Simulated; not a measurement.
# BH3OSi: an energy map over angle B1–Si2–O3 and dihedral B1–Si2–O3–H6

A grid of calculations on BH3OSi, SMILES B=[SiH]O, to see where the energy is lowest and how it rises around there.

Computed with an electronic-structure code. Level: RKS PBE0-D4/def2-TZVP.

## 1. The system as given

SMILES `B=[SiH]O`, 6 atoms, charge 0, spin multiplicity 1.

Atoms are counted from 1 here; the program's logs count them from 0.

Bond lengths: B1–Si2 1.884 Å, B1–H4 1.207 Å, Si2–O3 1.689 Å, Si2–H5 1.497 Å, O3–H6 0.974 Å. Angles: Si2–B1–H4 150.6°, B1–Si2–O3 124.5°, B1–Si2–H5 116.3°, O3–Si2–H5 107.2°, Si2–O3–H6 114.3°.

Coordinates:

```xyz
6
charge 0, multiplicity 1
B    -1.4380    0.1237   -0.4561
Si    0.4175   -0.1805   -0.3333
O     1.3715    0.2549    0.9905
H    -2.5711   -0.2902   -0.4869
H     1.2190    0.0946   -1.5677
H     1.0012   -0.0025    1.8535
```

This geometry comes from a loose relaxation at PBE in a small basis, which is not shown.

## 2. Geometry optimisation

Contents of input.yaml:

```yaml
crystal:
  periodic: [false, false, false]
  atoms:
    - { symbol: B, position_ang: [-1.438049, 0.123684, -0.456109] }
    - { symbol: Si, position_ang: [0.417468, -0.180488, -0.333291] }
    - { symbol: O, position_ang: [1.371515, 0.254897, 0.990509] }
    - { symbol: H, position_ang: [-2.571065, -0.290239, -0.486896] }
    - { symbol: H, position_ang: [1.218977, 0.094626, -1.567745] }
    - { symbol: H, position_ang: [1.001155, -0.00249, 1.853523] }
basis:
  gaussian: { orbitals: def2-TZVP }
hamiltonian:
  xc: pbe0
  dispersion: d4
output:
  forces: true
relax:
  f_tol: 0.003
  max_steps: 120
```

The run is started by

```bash
$ dft run input.yaml --threads 1 --pin off --max-ram 2560MiB --backend cpu --events-out ev --progress --plain --runs-dir out
```

The log of the run (excerpt; [...] marks lines left out):

```text
Warning: RAYON_NUM_THREADS=1 ignored (pool sized by the plan → 1); use --threads N
[...]
Functional definition: PBE0
[...]
720 factors; their error is unknown
[...]
mean field -10642.06021205 eV, -391.0884993452 hartree, gradient 2.1e-5 eV, S^2 0.000000; 0 other end points of the search recorded, 0 dependent functions left out
[...]
reference -10642.06024150 eV, -391.0885004274 hartree; 15, 15 occupied and 102, 102 virtual orbitals, 720 factors
relax step   1: F+E_penalty+E_count = -10642.14373526 eV  Δ(F+E_penalty+E_count) = +0.000e0 eV  max|allowed force component| = 9.109e-1 eV/Å  Δτ_max = 0.0000 Å  (29 SCF iters, accepted)
[...]
relax step   3: F+E_penalty+E_count = -10642.19046728 eV  Δ(F+E_penalty+E_count) = -1.482e-2 eV  max|allowed force component| = 1.135e-1 eV/Å  Δτ_max = 0.0294 Å  (33 SCF iters, accepted)
[...]
relax step   5: F+E_penalty+E_count = -10642.19508307 eV  Δ(F+E_penalty+E_count) = -4.616e-3 eV  max|allowed force component| = 1.191e-1 eV/Å  Δτ_max = 0.0949 Å  (34 SCF iters, accepted)
[...]
relax step   7: F+E_penalty+E_count = -10642.19747177 eV  Δ(F+E_penalty+E_count) = -2.389e-3 eV  max|allowed force component| = 3.621e-2 eV/Å  Δτ_max = 0.0343 Å  (36 SCF iters, accepted)
[...]
relax step   8: F+E_penalty+E_count = -10642.19758654 eV  Δ(F+E_penalty+E_count) = -1.148e-4 eV  max|allowed force component| = 2.063e-2 eV/Å  Δτ_max = 0.0056 Å  (35 SCF iters, accepted)
[...]
relax step   9: F+E_penalty+E_count = -10642.19759318 eV  Δ(F+E_penalty+E_count) = -6.641e-6 eV  max|allowed force component| = 1.976e-3 eV/Å  Δτ_max = 0.0008 Å  (25 SCF iters, accepted)
720 factors; their error is unknown
[...]
mean field -10642.11356607 eV, -391.0904600696 hartree, gradient 1.8e-5 eV, S^2 0.000000; 1 other end points of the search recorded, 0 dependent functions left out
[...]
reference -10642.11359546 eV, -391.0904611494 hartree; 15, 15 occupied and 102, 102 virtual orbitals, 720 factors
Total energy: -10642.19762256 eV, -391.0935490886 hartree
Atom 0 at    -1.418999     0.042825    -0.426685 Å, force     0.000842     0.000313     0.000023 eV/Å
Atom 1 at     0.414614    -0.090228    -0.343544 Å, force     0.001723     0.000340     0.001163 eV/Å
Atom 2 at     1.347294     0.223123     0.975509 Å, force    -0.001009    -0.000381    -0.001976 eV/Å
Atom 3 at    -2.560906    -0.252491    -0.481460 Å, force    -0.000542    -0.000230    -0.000369 eV/Å
Atom 4 at     1.233087     0.073392    -1.558923 Å, force    -0.001065    -0.000059     0.000840 eV/Å
Atom 5 at     0.984911     0.003370     1.835094 Å, force     0.000051     0.000017     0.000319 eV/Å
Dipole moment:    -0.064207    -0.140822     0.232065 e Å
```

Wall time 16 s (1 thread of Intel Xeon 6975P-C (Granite Rapids), shared host); peak memory 0.21 GiB.

Relaxation path: (the energy doesn't fall at every step)

```tsv
step	energy from step 1 (eV)	largest force component (eV/Å)
1	0.0000	0.9109
2	-0.0319	0.4889
3	-0.0467	0.1135
4	-0.0187	1.0004
5	-0.0513	0.1191
6	-0.0304	0.4621
7	-0.0537	0.0362
8	-0.0539	0.0206
9	-0.0539	0.0020
```

Distances of close pairs at the start and the end, largest changes first:

```tsv
bond	before (Å)	after (Å)	change (Å)
B1–Si2	1.884	1.840	-0.044
Si2–O3	1.689	1.646	-0.043
B1–H4	1.207	1.181	-0.026
Si2–H5	1.497	1.474	-0.023
O3–H6	0.974	0.958	-0.015
```

## 3. The grid

- angle B1–Si2–O3: 15 values from 101.0 to 151.0 °
- dihedral B1–Si2–O3–H6: 15 values from −180 to 156 °, periodic

Nothing else is relaxed (all other coordinates rigid). Energies count from the relaxed molecule at the same level. Points are written as (first, second).

Below, 3 of the grid's runs; all are launched alike.

## 4. Point (101.0°, 108°)

Contents of input.yaml:

```yaml
crystal:
  periodic: [false, false, false]
  atoms:
    - { symbol: B, position_ang: [-1.265306, 0.253772, 0.324501] }
    - { symbol: Si, position_ang: [0.414614, -0.090228, -0.343544] }
    - { symbol: O, position_ang: [1.347294, 0.223123, 0.975509] }
    - { symbol: H, position_ang: [-2.360947, 0.093114, 0.734286] }
    - { symbol: H, position_ang: [1.233087, 0.073392, -1.558923] }
    - { symbol: H, position_ang: [1.746624, -0.524987, 1.422015] }
basis:
  gaussian: { orbitals: def2-TZVP }
hamiltonian:
  xc: pbe0
  dispersion: d4
output:
  forces: true
```

The run is started by

```bash
$ dft run input.yaml --threads 1 --pin off --max-ram 2560MiB --backend cpu --events-out ev --progress --plain --runs-dir out
```

The log of the run (excerpt; [...] marks lines left out):

```text
Warning: RAYON_NUM_THREADS=1 ignored (pool sized by the plan → 1); use --threads N
[...]
Functional definition: PBE0
[...]
720 factors; their error is unknown
[...]
mean field -10641.82788609 eV, -391.0799615240 hartree, gradient 1.2e-5 eV, S^2 0.000000; 0 other end points of the search recorded, 0 dependent functions left out
[...]
reference -10641.82791549 eV, -391.0799626041 hartree; 15, 15 occupied and 102, 102 virtual orbitals, 720 factors
Total energy: -10641.91350302 eV, -391.0831078881 hartree
Atom 0 at    -1.265306     0.253772     0.324501 Å, force    -0.299797    -0.063761    -1.069854 eV/Å
Atom 1 at     0.414614    -0.090228    -0.343544 Å, force    -0.141938     0.038455     0.526929 eV/Å
Atom 2 at     1.347294     0.223123     0.975509 Å, force     0.726713    -0.086903     0.631938 eV/Å
Atom 3 at    -2.360947     0.093114     0.734286 Å, force     0.083484     0.018599     0.260671 eV/Å
Atom 4 at     1.233087     0.073392    -1.558923 Å, force    -0.394698     0.068586    -0.344533 eV/Å
Atom 5 at     1.746624    -0.524987     1.422015 Å, force     0.026235     0.025024    -0.005151 eV/Å
Dipole moment:     0.104457    -0.299302    -0.003503 e Å
```

Wall time 1.6 s (1 thread of Intel Xeon 6975P-C (Granite Rapids), shared host); peak memory 0.2 GiB.

Energy on the map's scale: 2292 cm⁻¹.

## 5. Grid point (118.8°, −180°)

Contents of input.yaml:

```yaml
crystal:
  periodic: [false, false, false]
  atoms:
    - { symbol: B, position_ang: [-1.409885, 0.107734, -0.206556] }
    - { symbol: Si, position_ang: [0.414614, -0.090228, -0.343544] }
    - { symbol: O, position_ang: [1.347294, 0.223123, 0.975509] }
    - { symbol: H, position_ang: [-2.56013, -0.146862, -0.127292] }
    - { symbol: H, position_ang: [1.233087, 0.073392, -1.558923] }
    - { symbol: H, position_ang: [2.29488, 0.113813, 0.882601] }
basis:
  gaussian: { orbitals: def2-TZVP }
hamiltonian:
  xc: pbe0
  dispersion: d4
output:
  forces: true
```

The run is started by

```bash
$ dft run input.yaml --threads 1 --pin off --max-ram 2560MiB --backend cpu --events-out ev --progress --plain --runs-dir out
```

The log of the run (excerpt; [...] marks lines left out):

```text
Warning: RAYON_NUM_THREADS=1 ignored (pool sized by the plan → 1); use --threads N
[...]
Functional definition: PBE0
[...]
720 factors; their error is unknown
[...]
mean field -10642.03857036 eV, -391.0877040281 hartree, gradient 3.7e-5 eV, S^2 0.000000; 0 other end points of the search recorded, 0 dependent functions left out
[...]
reference -10642.03859942 eV, -391.0877050959 hartree; 15, 15 occupied and 102, 102 virtual orbitals, 720 factors
Total energy: -10642.12269665 eV, -391.0907956122 hartree
Atom 0 at    -1.409885     0.107734    -0.206556 Å, force    -0.005405    -0.011061    -0.152080 eV/Å
Atom 1 at     0.414614    -0.090228    -0.343544 Å, force     0.202756     0.068458     0.265596 eV/Å
Atom 2 at     1.347294     0.223123     0.975509 Å, force     0.026003    -0.033722     0.207365 eV/Å
Atom 3 at    -2.560130    -0.146862    -0.127292 Å, force     0.031578     0.001807    -0.000878 eV/Å
Atom 4 at     1.233087     0.073392    -1.558923 Å, force    -0.185660    -0.023863    -0.291299 eV/Å
Atom 5 at     2.294880     0.113813     0.882601 Å, force    -0.069273    -0.001619    -0.028704 eV/Å
Dipole moment:     0.331586    -0.113426    -0.118043 e Å
```

It took 2.2 s on 1 thread of Intel Xeon 6975P-C (Granite Rapids), shared host; peak memory 0.2 GiB.

Energy on the map's scale: 604 cm⁻¹.

## 6. Grid point (126.0°, 36°)

Contents of input.yaml:

```yaml
crystal:
  periodic: [false, false, false]
  atoms:
    - { symbol: B, position_ang: [-1.418966, 0.042413, -0.428055] }
    - { symbol: Si, position_ang: [0.414614, -0.090228, -0.343544] }
    - { symbol: O, position_ang: [1.347294, 0.223123, 0.975509] }
    - { symbol: H, position_ang: [-2.560767, -0.253159, -0.483658] }
    - { symbol: H, position_ang: [1.233087, 0.073392, -1.558923] }
    - { symbol: H, position_ang: [0.992537, -0.01367, 1.833749] }
basis:
  gaussian: { orbitals: def2-TZVP }
hamiltonian:
  xc: pbe0
  dispersion: d4
output:
  forces: true
```

The run is started by

```bash
$ dft run input.yaml --threads 1 --pin off --max-ram 2560MiB --backend cpu --events-out ev --progress --plain --runs-dir out
```

The log of the run (excerpt; [...] marks lines left out):

```text
Warning: RAYON_NUM_THREADS=1 ignored (pool sized by the plan → 1); use --threads N
[...]
Functional definition: PBE0
[...]
720 factors; their error is unknown
[...]
mean field -10642.11355316 eV, -391.0904595950 hartree, gradient 3.0e-5 eV, S^2 0.000000; 0 other end points of the search recorded, 0 dependent functions left out
[...]
reference -10642.11358257 eV, -391.0904606759 hartree; 15, 15 occupied and 102, 102 virtual orbitals, 720 factors
Total energy: -10642.19759993 eV, -391.0935482569 hartree
Atom 0 at    -1.418966     0.042413    -0.428055 Å, force     0.001202     0.000390     0.002833 eV/Å
Atom 1 at     0.414614    -0.090228    -0.343544 Å, force     0.005169    -0.001381    -0.001702 eV/Å
Atom 2 at     1.347294     0.223123     0.975509 Å, force    -0.002322    -0.001966     0.000845 eV/Å
Atom 3 at    -2.560767    -0.253159    -0.483658 Å, force    -0.000792     0.000068    -0.000660 eV/Å
Atom 4 at     1.233087     0.073392    -1.558923 Å, force    -0.002005     0.000899    -0.000565 eV/Å
Atom 5 at     0.992537    -0.013670     1.833749 Å, force    -0.001251     0.001991    -0.000752 eV/Å
Dipole moment:    -0.062864    -0.145906     0.231970 e Å
```

Run time: 1.6 s. Hardware: 1 thread of Intel Xeon 6975P-C (Granite Rapids), shared host; peak memory 0.2 GiB.

On the map this point reads 0 cm⁻¹.

## 7. The map

225 points were computed. Energies in cm⁻¹, from the relaxed molecule at the same level:

```
dihedral B1–Si2–O3–H6 (°) ↓, angle B1–Si2–O3 (°) →  101.0  104.5  108.1  111.7  115.2  118.8  122.4  126.0  129.5  133.1  136.7  140.2  143.8  147.4  151.0
                                               156   2494   1899   1396   1007    737    572    518    575    734   1001   1370   1821   2374   3011   3721
                                               132   2303   1755   1287    922    668    512    464    524    683    949   1316   1766   2318   2952   3661
                                               108   2292   1742   1265    885    613    437    369    407    547    794   1144   1579   2117   2742   3443
                                                84   2438   1832   1301    871    554    337    229    233    342    561    886   1300   1821   2432   3123
                                                60   2700   2002   1391    892    519    251    101     69    147    340    642   1038   1543   2142   2825
                                                36   3004   2216   1529    970    549    241     59      0     58    233    522    906   1402   1993   2670
                                                12   3165   2340   1627   1049    614    297    109     45    100    273    560    942   1435   2023   2697
                                               −12   3030   2257   1590   1051    649    360    195    151    221    406    701   1090   1587   2176   2848
                                               −36   2743   2064   1475   1001    650    403    272    254    345    546    853   1250   1752   2344   3015
                                               −60   2480   1880   1356    933    622    407    301    303    408    621    937   1339   1845   2438   3109
                                               −84   2332   1767   1270    868    573    372    276    287    399    617    938   1344   1854   2450   3123
                                              −108   2372   1789   1278    866    564    358    261    271    385    607    931   1342   1857   2458   3137
                                              −132   2590   1955   1405    966    646    430    327    336    452    677   1007   1424   1946   2555   3242
                                              −156   2798   2123   1547   1092    766    549    450    466    590    825   1165   1592   2124   2743   3438
                                              −180   2748   2091   1536   1104    800    604    526    562    704    956   1312   1752   2297   2926   3630
```

The dipole moment (D) at each point:

| dihedral B1–Si2–O3–H6 (°) ↓, angle B1–Si2–O3 (°) → | 101.0 | 104.5 | 108.1 | 111.7 | 115.2 | 118.8 | 122.4 | 126.0 | 129.5 | 133.1 | 136.7 | 140.2 | 143.8 | 147.4 | 151.0 |
| --- | --- | --- | --- | --- | --- | --- | --- | --- | --- | --- | --- | --- | --- | --- | --- |
| 156 | 1.75 | 1.76 | 1.76 | 1.76 | 1.75 | 1.74 | 1.73 | 1.72 | 1.71 | 1.69 | 1.68 | 1.67 | 1.67 | 1.67 | 1.67 |
| 132 | 1.62 | 1.64 | 1.65 | 1.65 | 1.66 | 1.66 | 1.66 | 1.67 | 1.67 | 1.67 | 1.68 | 1.68 | 1.69 | 1.71 | 1.72 |
| 108 | 1.52 | 1.54 | 1.56 | 1.57 | 1.59 | 1.60 | 1.62 | 1.64 | 1.66 | 1.68 | 1.70 | 1.73 | 1.76 | 1.79 | 1.82 |
| 84 | 1.41 | 1.43 | 1.45 | 1.48 | 1.51 | 1.54 | 1.57 | 1.61 | 1.65 | 1.69 | 1.73 | 1.78 | 1.83 | 1.88 | 1.92 |
| 60 | 1.19 | 1.23 | 1.26 | 1.30 | 1.35 | 1.40 | 1.45 | 1.51 | 1.58 | 1.64 | 1.71 | 1.78 | 1.85 | 1.93 | 1.99 |
| 36 | 0.88 | 0.93 | 0.98 | 1.04 | 1.10 | 1.18 | 1.26 | 1.35 | 1.44 | 1.54 | 1.64 | 1.73 | 1.83 | 1.92 | 2.02 |
| 12 | 0.56 | 0.61 | 0.68 | 0.76 | 0.85 | 0.95 | 1.06 | 1.18 | 1.29 | 1.41 | 1.53 | 1.65 | 1.77 | 1.88 | 1.99 |
| −12 | 0.47 | 0.51 | 0.57 | 0.65 | 0.74 | 0.84 | 0.95 | 1.07 | 1.19 | 1.32 | 1.44 | 1.56 | 1.68 | 1.80 | 1.91 |
| −36 | 0.71 | 0.73 | 0.75 | 0.79 | 0.84 | 0.90 | 0.98 | 1.07 | 1.16 | 1.27 | 1.37 | 1.48 | 1.58 | 1.69 | 1.79 |
| −60 | 0.98 | 0.98 | 0.97 | 0.98 | 0.99 | 1.02 | 1.05 | 1.10 | 1.16 | 1.23 | 1.30 | 1.38 | 1.46 | 1.54 | 1.62 |
| −84 | 1.17 | 1.15 | 1.13 | 1.11 | 1.10 | 1.10 | 1.10 | 1.12 | 1.14 | 1.18 | 1.22 | 1.27 | 1.33 | 1.39 | 1.46 |
| −108 | 1.34 | 1.31 | 1.28 | 1.26 | 1.23 | 1.21 | 1.20 | 1.19 | 1.19 | 1.20 | 1.22 | 1.24 | 1.27 | 1.32 | 1.36 |
| −132 | 1.57 | 1.55 | 1.52 | 1.49 | 1.46 | 1.44 | 1.41 | 1.39 | 1.37 | 1.36 | 1.36 | 1.36 | 1.37 | 1.39 | 1.41 |
| −156 | 1.78 | 1.76 | 1.74 | 1.72 | 1.70 | 1.67 | 1.64 | 1.62 | 1.59 | 1.57 | 1.55 | 1.54 | 1.53 | 1.53 | 1.54 |
| −180 | 1.84 | 1.84 | 1.83 | 1.81 | 1.80 | 1.78 | 1.75 | 1.73 | 1.71 | 1.69 | 1.67 | 1.65 | 1.64 | 1.63 | 1.63 |

The largest force on an atom (eV/Å) at each point:

| dihedral B1–Si2–O3–H6 (°) ↓, angle B1–Si2–O3 (°) → | 101.0 | 104.5 | 108.1 | 111.7 | 115.2 | 118.8 | 122.4 | 126.0 | 129.5 | 133.1 | 136.7 | 140.2 | 143.8 | 147.4 | 151.0 |
| --- | --- | --- | --- | --- | --- | --- | --- | --- | --- | --- | --- | --- | --- | --- | --- |
| 156 | 1.00 | 0.83 | 0.64 | 0.47 | 0.40 | 0.36 | 0.32 | 0.35 | 0.46 | 0.64 | 0.82 | 0.99 | 1.17 | 1.35 | 1.53 |
| 132 | 1.00 | 0.84 | 0.67 | 0.50 | 0.41 | 0.36 | 0.32 | 0.32 | 0.46 | 0.63 | 0.81 | 0.99 | 1.17 | 1.35 | 1.53 |
| 108 | 1.11 | 0.94 | 0.76 | 0.58 | 0.41 | 0.34 | 0.29 | 0.25 | 0.39 | 0.58 | 0.76 | 0.94 | 1.13 | 1.32 | 1.50 |
| 84 | 1.27 | 1.08 | 0.89 | 0.69 | 0.50 | 0.31 | 0.22 | 0.18 | 0.30 | 0.49 | 0.69 | 0.87 | 1.07 | 1.26 | 1.45 |
| 60 | 1.43 | 1.22 | 1.01 | 0.79 | 0.59 | 0.38 | 0.17 | 0.09 | 0.23 | 0.43 | 0.63 | 0.82 | 1.01 | 1.21 | 1.40 |
| 36 | 1.53 | 1.30 | 1.07 | 0.85 | 0.63 | 0.42 | 0.20 | 0.01 | 0.20 | 0.40 | 0.60 | 0.79 | 0.99 | 1.18 | 1.37 |
| 12 | 1.51 | 1.28 | 1.05 | 0.82 | 0.61 | 0.40 | 0.19 | 0.04 | 0.22 | 0.41 | 0.61 | 0.80 | 0.99 | 1.18 | 1.37 |
| −12 | 1.37 | 1.16 | 0.95 | 0.74 | 0.54 | 0.34 | 0.16 | 0.08 | 0.25 | 0.45 | 0.64 | 0.82 | 1.01 | 1.20 | 1.38 |
| −36 | 1.25 | 1.06 | 0.87 | 0.68 | 0.49 | 0.30 | 0.19 | 0.18 | 0.28 | 0.47 | 0.66 | 0.84 | 1.02 | 1.21 | 1.39 |
| −60 | 1.19 | 1.02 | 0.84 | 0.65 | 0.47 | 0.33 | 0.29 | 0.27 | 0.34 | 0.47 | 0.66 | 0.84 | 1.03 | 1.21 | 1.40 |
| −84 | 1.20 | 1.03 | 0.85 | 0.66 | 0.48 | 0.38 | 0.34 | 0.32 | 0.39 | 0.49 | 0.65 | 0.83 | 1.02 | 1.21 | 1.39 |
| −108 | 1.23 | 1.06 | 0.87 | 0.68 | 0.50 | 0.42 | 0.36 | 0.35 | 0.40 | 0.48 | 0.65 | 0.83 | 1.02 | 1.20 | 1.39 |
| −132 | 1.26 | 1.07 | 0.88 | 0.68 | 0.52 | 0.43 | 0.36 | 0.33 | 0.38 | 0.48 | 0.67 | 0.85 | 1.04 | 1.22 | 1.40 |
| −156 | 1.23 | 1.03 | 0.83 | 0.62 | 0.50 | 0.40 | 0.32 | 0.30 | 0.39 | 0.53 | 0.71 | 0.89 | 1.07 | 1.25 | 1.43 |
| −180 | 1.11 | 0.92 | 0.72 | 0.55 | 0.45 | 0.35 | 0.31 | 0.32 | 0.42 | 0.59 | 0.77 | 0.95 | 1.13 | 1.31 | 1.48 |

Energy (cm⁻¹) at eleven even steps along the easiest path on the interpolated surface, from (126.0°, 36°): 0, 140, 352, 488, 529, 388, 254, 280, 260, 128, 0.

## 8. Outcome

| quantity | value |
| --- | --- |
| lowest point | (126.0°, 36°), 0 cm⁻¹ |
| highest computed point | (151.0°, 156°), 3721 cm⁻¹ above the lowest |
| dipole moment (D) | 0.47 at (101.0°, −12°) to 2.02 at (151.0°, 36°); 1.35 at the lowest point |
| largest force on an atom (eV/Å) | 0.01 at (126.0°, 36°) to 1.53 at (151.0°, 132°); 0.01 at the lowest point |
| time for the whole task | 6.7 min on 1 thread, shared host |

**Reading.** The lowest computed point is at (126.0°, 36°), 0 cm⁻¹ from the relaxed molecule at the same level. The highest computed point, (151.0°, 156°), lies 3721 cm⁻¹ above the lowest. On the interpolated surface the easiest way out of the lowest well to its copy in the next cell or period passes a barrier of about 530 cm⁻¹. Round the minimum the two coordinates are nearly uncoupled.
